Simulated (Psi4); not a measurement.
**SiNH4O (SMILES N[SiH]O): UOMP2/6-311+G(d,p) (density fitting for correlation)**

Aim: the vertical ionisation energy of SiNH4O at UOMP2/6-311+G** (density fitting for correlation), from 2 runs. 

The calculation is run with Psi4 1.11.

1 further run of the same task is left out (it didn't finish).

**1. Starting point**

SiNH4O: 7 atoms, total charge 0, spin state doublet. As SMILES, `N[SiH]O`. The shape is that of a PBE0-D4/def2-TZVP optimisation. This is one conformer, not always the lowest.

Bond lengths: N1–Si2 1.723 Å, Si2–O3 1.649 Å, N1–H4 1.008 Å, N1–H5 1.009 Å, Si2–H6 1.500 Å, O3–H7 0.961 Å. Angles: N1–Si2–O3 109.4°, N1–Si2–H6 104.3°, O3–Si2–H6 112.7°, Si2–N1–H4 120.5°, Si2–N1–H5 118.7°, Si2–O3–H7 115.8°, H4–N1–H5 110.8°.

**2. A single-point energy at UOMP2/6-311+G(d,p) (density fitting for correlation)**

h4nosi.xyz

```xyz
7
H4NOSi
N     -0.694900     0.548300    -0.575200
Si     0.293100     0.159000     0.781300
O      1.622900    -0.672400     0.270300
H     -0.355900     1.168100    -1.294800
H     -1.685800     0.673200    -0.432900
H     -0.599100    -0.661900     1.664700
H      1.480900    -1.282400    -0.459000
```

calc.py

```python
import psi4

psi4.set_memory(2200000000)
psi4.set_num_threads(1)
psi4.set_output_file('output.dat', False)

with open('h4nosi.xyz') as f:
    atoms = ''.join(f.readlines()[2:])
mol = psi4.geometry('0 2\n' + atoms + 'symmetry c1\nno_reorient\nno_com')

options = {'reference': 'uhf', 'puream': True, 'e_convergence': 1e-09, 'd_convergence': 1e-08, 'scf_type': 'pk', 'num_frozen_docc': 7, 'maxiter': 100}
psi4.set_options(options)

energy_value = psi4.energy('omp2/6-311+G**')
print(f'total energy {energy_value:.8f} hartree = {energy_value * 27.211386:.5f} eV')
for k, v in sorted(psi4.core.scalar_variables().items()):
    print(f'{k:45s} {v:18.10f}')
```

Started as:

```
$ python calc.py
```

output.dat:

```text
[...]
  Running in c1 symmetry.
[...]
  Nuclear repulsion =  111.033668793337768
[...]
  Multiplicity = 2
[...]
  Nalpha       = 17
  Nbeta        = 16
[...]
    Number of basis functions: 98
[...]
   @UHF iter   1:  -420.47725744486411   -7.15332e-01   6.54709e-03 ADIIS/DIIS
[...]
   @UHF iter  14:  -420.65121985733606   -4.43379e-12   7.00426e-09 DIIS
[...]
   @S^2 Observed:                7.538267946E-01
[...]
    Orbital Energies [Eh]
    ---------------------
    Alpha Occupied:
       1A    -68.810156     2A    -20.555143     3A    -15.549869
       4A     -6.152996     5A     -4.265125     6A     -4.257686
       7A     -4.256573     8A     -1.343522     9A     -1.152001
      10A     -0.753543    11A     -0.675471    12A     -0.660722
      13A     -0.558544    14A     -0.544983    15A     -0.496485
      16A     -0.455699    17A     -0.315204
    Alpha Virtual:
      18A      0.058077    19A      0.067289    20A      0.077531
      21A      0.084155    22A      0.155134    23A      0.162293
      24A      0.184122    25A      0.197037    26A      0.213744
[...]
  @UHF Final Energy:  -420.65121985733606
   => Energetics <=
    Nuclear Repulsion Energy =            111.0336687933377675
    One-Electron Energy =                -802.2596457730917336
    Two-Electron Energy =                 270.5747571224179637
    Total Energy =                       -420.6512198573360592
  UHF NO Occupations:
  HONO-2 :   15  A 1.9995948
  HONO-1 :   16  A 1.9986946
  HONO-0 :   17  A 1.0000000
  LUNO+0 :   18  A 0.0013054
  LUNO+1 :   19  A 0.0004052
[...]
 Multipole Moments:
 ------------------------------------------------------------------------------------
     Multipole            Electronic (a.u.)      Nuclear  (a.u.)        Total (a.u.)
 ------------------------------------------------------------------------------------
 L = 1.  Multiply by 2.5417464519 to convert [e a0] to [Debye]
 Dipole X            :        -21.5774885           20.9049063           -0.6725822
 Dipole Y            :         -0.8542236            1.0996316            0.2454080
 Dipole Z            :        -16.7002418           16.1613158           -0.5389261
 Magnitude           :                                                    0.8961212
[...]
	Warning: cc_lambda option is changed to TRUE
	For this residual convergence, default PCG convergence is:     1.00e-07
[...]
	DF-SCS-MP2 Total Energy (a.u.)     :  -421.11761702500559
	DF-SOS-MP2 Total Energy (a.u.)     :  -421.11371163551956
[...]
	DF-SCS-OMP2 Total Energy (a.u.)    :  -421.12330975838461
	DF-SOS-OMP2 Total Energy (a.u.)    :  -421.08215576760853
	DF-SCS(N)-OMP2 Total Energy (a.u.) :  -420.86059656957190
[...]
	DF-OMP2 Total Energy (a.u.)        :  -421.13247569503278
[...]
```

It took 45 s on 1 thread of Intel Xeon 6975P-C (Granite Rapids), shared host; peak memory 0.36 GiB.

**3. The singlet cation, same level**

run_ase.py

```python
import numpy as np
from ase.calculators.psi4 import Psi4
from ase import Atoms

mol = Atoms(['N', 'Si', 'O', 'H', 'H', 'H', 'H'], positions=[
    [-0.694900, 0.548300, -0.575200],
    [0.293100, 0.159000, 0.781300],
    [1.622900, -0.672400, 0.270300],
    [-0.355900, 1.168100, -1.294800],
    [-1.685800, 0.673200, -0.432900],
    [-0.599100, -0.661900, 1.664700],
    [1.480900, -1.282400, -0.459000],
])
calc = Psi4(atoms=mol, method='omp2', basis='6-311+G**', memory='2200MB', num_threads=1, charge=1, multiplicity=1, label='calc')
calc.psi4.set_options({'puream': True, 'e_convergence': 1e-09, 'd_convergence': 1e-08, 'scf_type': 'pk', 'num_frozen_docc': 7})
mol.calc = calc

print(f'energy: {mol.get_potential_energy():.6f} eV')
```

Started as:

```
$ python run_ase.py
```

calc.dat:

```text
[...]
  Running in c1 symmetry.
[...]
  Nuclear repulsion =  111.033668793337753
[...]
  Multiplicity = 1
[...]
  Nalpha       = 16
  Nbeta        = 16
[...]
    Number of basis functions: 98
[...]
   @RHF iter   1:  -420.20345391135015   -4.41530e-01   6.20409e-03 DIIS/ADIIS
[...]
   @RHF iter  12:  -420.36707935669244   -2.14868e-11   8.64384e-09 DIIS
[...]
    Orbital Energies [Eh]
    ---------------------
    Doubly Occupied:
       1A    -69.124410     2A    -20.789427     3A    -15.809434
       4A     -6.461143     5A     -4.568913     6A     -4.566900
       7A     -4.566305     8A     -1.570645     9A     -1.389737
      10A     -0.982064    11A     -0.912744    12A     -0.895380
      13A     -0.793159    14A     -0.769844    15A     -0.724349
      16A     -0.664629
[...]
  @RHF Final Energy:  -420.36707935669244
   => Energetics <=
    Nuclear Repulsion Energy =            111.0336687933377533
    One-Electron Energy =                -793.6233303732667537
    Two-Electron Energy =                 262.2225822232365999
    Total Energy =                       -420.3670793566924431
[...]
 Multipole Moments:
 ------------------------------------------------------------------------------------
     Multipole            Electronic (a.u.)      Nuclear  (a.u.)        Total (a.u.)
 ------------------------------------------------------------------------------------
 L = 1.  Multiply by 2.5417464519 to convert [e a0] to [Debye]
 Dipole X            :          1.5231862           -2.4866306           -0.9634444
 Dipole Y            :          1.0007632           -0.1750498            0.8257134
 Dipole Z            :          1.7863737           -1.5405283            0.2458454
 Magnitude           :                                                    1.2924658
[...]
	Warning: cc_lambda option is changed to TRUE
	For this residual convergence, default PCG convergence is:     1.00e-07
[...]
	DF-MP2 Total Energy (a.u.)         :  -420.84516800829209
[...]
	DF-MP2 Total Energy (a.u.)         :  -420.85475338715963
[...]
	DF-OMP2 Total Energy (a.u.)        :  -420.85475338715366
[...]
```

On the terminal:

```text
energy: -11452.041155 eV
```

Wall time 23 s (1 thread of Intel Xeon 6975P-C (Granite Rapids), shared host); peak memory 0.37 GiB.

**4. Summary of results**

Level: UOMP2/6-311+G** (density fitting for correlation), 7 core orbitals frozen.

| quantity | value |
| --- | --- |
| doublet SiNH4O: total energy | -421.13248 Eh |
| doublet SiNH4O: HOMO energy (Hartree–Fock orbitals) (highest over α and β) | -8.58 eV |
| doublet SiNH4O: LUMO energy (Hartree–Fock orbitals) (lowest over α and β) | 1.24 eV |
| doublet SiNH4O: correlation energy (7 core orbitals frozen) | -481.3 mEh |
| doublet SiNH4O: ⟨S²⟩ of the reference determinant | 0.754 |
| singlet cation: total energy | -420.85475 Eh |
| singlet cation: HOMO energy (Hartree–Fock orbitals) | -18.09 eV |
| singlet cation: LUMO energy (Hartree–Fock orbitals) | -6.82 eV |
| singlet cation: HOMO–LUMO gap (Hartree–Fock orbitals) | 11.26 eV |
| singlet cation: correlation energy (7 core orbitals frozen) | -487.7 mEh |
| vertical ionisation energy (to the singlet cation) | 7.557 eV |

The vertical ionisation energy comes to 7.56 eV (174 kcal/mol). With no_com the log's rotational constants are taken about the origin, not the centre of mass, so they aren't the molecule's.
